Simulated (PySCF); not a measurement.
Gas-phase reaction: C₂HF₃ + 6 C₂H₃ (vinyl) ⇌ 3 C₂HF + 2 C₄H₈ (trans-2-butene)

Energies from PySCF, thermal terms from the rigid-rotor harmonic-oscillator model, ideal gas at 1 bar. † marks an energy on the PBE0/def2-TZVP geometry and frequencies; other levels use their own. 6-31G* has spherical d functions here. Open shells (unrestricted): C₂H₃ (vinyl) (multiplicity 2); the rest are closed-shell singlets. B3LYP is the form with VWN-RPA correlation.

```csv
level,"ΔH°(298 K), kJ"
B3LYP/6-31G*,-944
BLYP/def2-TZVP†,[?]
M06-2X/def2-TZVP†,-998
PBE/def2-SVP,[?]
PBE/def2-TZVP†,[?]
PBE0/def2-TZVP,-936
r2SCAN/def2-TZVP†,-860
ωB97M-V/def2-TZVP†,[?]
ωB97X-V/def2-TZVP†,-986
```

Task: Some entries are withheld; supply them.

Result: 
- BLYP/def2-TZVP†, ΔH°(298 K), kJ: -881
- PBE/def2-SVP, ΔH°(298 K), kJ: -985
- PBE/def2-TZVP†, ΔH°(298 K), kJ: -943
- ωB97M-V/def2-TZVP†, ΔH°(298 K), kJ: -993
